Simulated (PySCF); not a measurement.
**H2O3 (trioxidane): levels of theory compared**

We compute a comparison of 6 runs (B2PLYP/STO-6G, PBE/STO-6G, PBE0/STO-6G, SVWN5/STO-6G, UPBE0/STO-6G, UMP2/STO-6G) of H2O3 (trioxidane). Input form: a Python script.

The results are computed with PySCF 2.14.0.

11 further runs of the same task are left out: 3 that didn't finish, 8 set aside as unsound or not needed.

## (1) The molecule

H2O3 has 5 atoms, charge 0, and is taken as a singlet. As SMILES, `OOO`. The O1–O2 distance was set to 1.668 Å, away from the relaxed value.

Bond lengths: O2–O3 1.391 Å, O1–H4 0.972 Å, O3–H5 0.972 Å. Angles: O2–O3–H5 106.5°. A long bond or contact: O1–O2 1.668 Å.

## (2) The energy at B2PLYP/STO-6G (run 1)

run.py

```python
from pyscf import gto, dft, mp

molecule = gto.M(
    atom=[
    ('O', (-1.155423, -0.821438, -0.314759)),
    ('O', (-0.127030, -0.049090, 0.747210)),
    ('O', (1.176430, -0.056790, 0.262120)),
    ('H', (-1.550133, -0.130248, -0.872969)),
    ('H', (1.313340, 0.800110, -0.175600)),
],
    basis='sto-6g',
    max_memory=1860,
    charge=0,
    spin=0,
    verbose=4,
)

myscf = dft.RKS(molecule, xc='0.53*HF + 0.47*B88, 0.73*LYP')
myscf.grids.level = 5
myscf.conv_tol = 1e-10
myscf.kernel()
if not myscf.converged:
    myscf = myscf.newton().run(myscf.mo_coeff, myscf.mo_occ)

pt = mp.MP2(myscf, frozen=3).run()
energy = myscf.e_tot + 0.27 * pt.e_corr
print('PT2 part  %.8f' % (0.27 * pt.e_corr))
print(f'total energy: {energy:.8f} hartree')
```

Started as:

```console
$ OMP_NUM_THREADS=1 python run.py
```

What it wrote:

```text
PySCF version 2.14.0

[... 75 lines left out ...]
converged SCF energy = -225.362975897523
[... 1 line left out ...]
******** <class 'pyscf.mp.mp2.RMP2'> ********
nocc = 10, nmo = 14
frozen orbitals 3
E(RMP2) = -225.569182342339  E_corr = -0.206206444816105
E(SCS-RMP2) = -225.590715476668  E_corr = -0.227739579144345
E_corr(same-spin) = -0.0227401784249784
E_corr(oppo-spin) = -0.183466266391127
PT2 part  -0.05567574
total energy: -225.41865164 hartree
```

Run time: 2.5 s. Hardware: 1 thread of Intel Xeon 6975P-C (Granite Rapids), shared host; peak memory 0.19 GiB.

## (3) The energy at PBE/STO-6G (run 2)

job.py

```python
from pyscf import gto, dft

mol = gto.M(
    atom='''
O     -1.155423    -0.821438    -0.314759
O     -0.127030    -0.049090     0.747210
O      1.176430    -0.056790     0.262120
H     -1.550133    -0.130248    -0.872969
H      1.313340     0.800110    -0.175600
''',
    max_memory=1860,
    verbose=4,
    basis='sto-6g',
)

mf = dft.RKS(mol, xc='pbe')
mf.grids.level = 5
mf.conv_tol = 1e-10
mf.kernel()
if not mf.converged:
    mf = mf.newton().run(mf.mo_coeff, mf.mo_occ)

energy = mf.e_tot
print('Final energy', energy)
```

Started as:

```console
$ OMP_NUM_THREADS=1 python job.py
```

What it wrote:

```text
PySCF version 2.14.0

[... 78 lines left out ...]
converged SCF energy = -225.502697026067
Final energy -225.50269702606653
```

It took 2.7 s on 1 thread of Intel Xeon 6975P-C (Granite Rapids), shared host; peak memory 0.19 GiB.

Runs 3 to 4 aren't shown in full; the table further down has their settings and results.

## (4) A single-point energy at UPBE0/STO-6G (run 5)

calc.py

```python
from pyscf import gto, dft

mol = gto.M(
    atom='''
O     -2.183433    -1.552293    -0.594808
O     -0.240052    -0.092767     1.412022
O      2.223131    -0.107318     0.495335
H     -2.929327    -0.246133    -1.649672
H      2.481853     1.511989    -0.331836
''',
    max_memory=1860,
    basis='sto-6g',
    spin=0,
    unit='bohr',
    verbose=4,
)

ks = dft.UKS(mol)
ks.xc = 'pbe0'
ks.conv_tol = 1e-10
ks.grids.level = 5
ks.kernel()
if not ks.converged:
    ks = ks.newton().run(ks.mo_coeff, ks.mo_occ)
for _ in range(3):
    mo, _, stable, _ = ks.stability(return_status=True)
    if stable:
        break
    ks.kernel(ks.make_rdm1(mo, ks.mo_occ))

energy = ks.e_tot
print('E = %.10f Eh' % energy)
```

Started as:

```console
$ OMP_NUM_THREADS=1 python calc.py
```

What it wrote:

```text
PySCF version 2.14.0

[... 110 lines left out ...]
converged SCF energy = -225.509938737139  <S^2> = 6.3060668e-12  2S+1 = 1
[... 2 lines left out ...]
E = -225.5099387371 Eh
```

Wall time 8.4 s (1 thread of Intel Xeon 6975P-C (Granite Rapids), shared host); peak memory 0.38 GiB.

## (5) A single-point energy at UMP2/STO-6G (run 6)

input.py

```python
from pyscf import gto, mp

molecule = gto.Mole()
molecule.atom = '''
O     -2.183433    -1.552293    -0.594808
O     -0.240052    -0.092767     1.412022
O      2.223131    -0.107318     0.495335
H     -2.929327    -0.246133    -1.649672
H      2.481853     1.511989    -0.331836
'''
molecule.max_memory = 1860
molecule.spin = 0
molecule.unit = 'bohr'
molecule.basis = 'sto-6g'
molecule.verbose = 4
molecule.build()

mf = molecule.UHF()
mf.conv_tol = 1e-10
mf.kernel()
if not mf.converged:
    mf = mf.newton().run(mf.mo_coeff, mf.mo_occ)
for _ in range(3):
    mo, _, stable, _ = mf.stability(return_status=True)
    if stable:
        break
    mf.kernel(mf.make_rdm1(mo, mf.mo_occ))

pt = mp.MP2(mf, frozen=3).run()
e_tot = pt.e_tot
print('Final energy', e_tot)
```

Started as:

```console
$ OMP_NUM_THREADS=1 python input.py
```

What it wrote:

```text
PySCF version 2.14.0

[... 105 lines left out ...]
converged SCF energy = -224.645593216181  <S^2> = 1.9504753e-10  2S+1 = 1
[... 92 lines left out ...]
converged SCF energy = -224.682482409859  <S^2> = 0.6533216  2S+1 = 1.9008646
[... 3 lines left out ...]
******** <class 'pyscf.mp.ump2.UMP2'> ********
nocc = (np.int64(10), np.int64(10)), nmo = (14, 14)
frozen orbitals 3
E(UMP2) = -224.772260932289  E_corr = -0.0897785224298757
E(SCS-UMP2) = -224.782233849459  E_corr = -0.0997514395999752
E_corr(same-spin) = -0.00921090844139496
E_corr(oppo-spin) = -0.0805676139884808
Final energy -224.7722609322891
```

Run time: 0.62 s. Hardware: 1 thread of Intel Xeon 6975P-C (Granite Rapids), shared host; peak memory 0.12 GiB.

## (6) Overview of the runs

```
run          level  frozen core orbitals  follow instability  energy (Eh)  dipole moment (D) of the reference  HOMO energy (eV)  LUMO energy (eV)  wall time
  1  B2PLYP/STO-6G                     3                   –  -225.418652                                2.84             -6.90              3.73      2.5 s
  2     PBE/STO-6G                     –                   –  -225.502697                                2.73             -2.23              0.87      2.7 s
  3    PBE0/STO-6G                     –                   –  -225.509939                                2.81             -4.81              1.95      2.5 s
  4   SVWN5/STO-6G                     –                   –  -224.061269                                2.85             -2.06              0.92        2 s
  5   UPBE0/STO-6G                     –                 yes  -225.509939                                2.81             -4.81              1.95      8.4 s
  6    UMP2/STO-6G                     3                 yes  -224.772261                                2.80            -10.23              9.65     0.62 s
```

## (7) Outcome

| quantity | value |
| --- | --- |
| run 6: total energy | -224.77226 Eh |
| run 6: dipole moment (Hartree–Fock density) | 2.80 D |
| run 6: HOMO energy (Hartree–Fock orbitals) | -10.23 eV |
| run 6: LUMO energy (Hartree–Fock orbitals) | 9.65 eV |
| run 6: HOMO–LUMO gap (Hartree–Fock orbitals) | 19.88 eV |
| run 6: correlation energy (3 core orbitals frozen) | -89.8 mEh |
| run 6: ⟨S²⟩ of the reference determinant | 0.653 |

**Reading.** Over runs 1, 2, 3, 4, 5 the dipole moment (its size) runs from 2.73 D (PBE/STO-6G) to 2.85 D (SVWN5/STO-6G). Over runs 1, 2, 3, 4, 5 the HOMO–LUMO gap runs from 2.97 eV (SVWN5/STO-6G) to 10.63 eV (B2PLYP/STO-6G). A double hybrid's value is that of its SCF part. Totals of different functionals can't be ranked against each other. In runs 1, 2, 3, 4, 5, 6 the basis is minimal, so the values are rough. Spin contamination of the reference: run 6 ⟨S²⟩ = 0.65. Where it is this large, the reference is a mixture of spin states, and values that rest on it are in doubt. All runs together took 19 s, the longest 8.4 s.
